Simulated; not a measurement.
The input, for the program:

```yaml
crystal:
  periodic: [false, false, false]
  atoms:
    - {symbol: B, position_ang: [0.000000, 0.000000, -1.467200]}
    - {symbol: N, position_ang: [0.000000, 0.000000, -0.205200]}
    - {symbol: Ga, position_ang: [0.000000, 0.000000, 1.672400]}
basis:
  gaussian: {orbitals: STO-3G, fitting: {mean_field: def2-universal-jkfit}}
magnetization: {spin_polarized: false, initial_magnetization: 3}
correlation: {active_space: {window: {electrons: 5, orbitals: 8}, fixed_orbitals: true}}
```

```sh
$ dft run in.yaml --threads 1 --pin off --events-out ev --progress --plain --max-ram 2393MiB
```

Output:

```
418 factors; integrals over basis functions are off by at most 1.6e-2 eV
mean field evaluation 1: about -53829.8082 eV, gradient 5.2e1 eV
mean field evaluation 2: about -53795.8015 eV, gradient 8.0e1 eV
mean field evaluation 4: about -53845.5243 eV, gradient 2.1e1 eV
mean field evaluation 8: about -53852.0531 eV, gradient 5.3e0 eV
mean field evaluation 16: about -53852.2186 eV, gradient 2.8e-1 eV
mean field evaluation 32: about -53845.3741 eV, gradient 3.2e1 eV
mean field evaluation 64: about -53852.2609 eV, gradient 2.4e-2 eV
mean field evaluation 96: about -53852.2538 eV, gradient 3.7e-1 eV
mean field evaluation 128: about -53852.2609 eV, gradient 1.2e-6 eV
mean field evaluation 160: about -53851.9181 eV, gradient 5.6e0 eV
mean field evaluation 192: about -53828.4238 eV, gradient 5.3e1 eV
mean field -53852.27790260 eV, -1979.0347105356 hartree, gradient 6.1e-6 eV, S^2 3.750000; 24 other end points of the search recorded, 0 dependent functions left out
reference -53852.27790260 eV, -1979.0347105356 hartree; 23, 20 occupied and 5, 8 virtual orbitals, 418 factors
state -53852.62387105 eV, -1979.0474246414 hartree
Total energy: -53852.62387105 eV, -1979.0474246414 hartree
```

Natural occupations: 1.9599 1.0000 0.9999 0.9995 0.0296 0.0098 0.0009 0.0004.

Ran on 1 thread of AMD EPYC 9R45, shared host: 1.2 s wall, 0.09 GiB peak host memory.
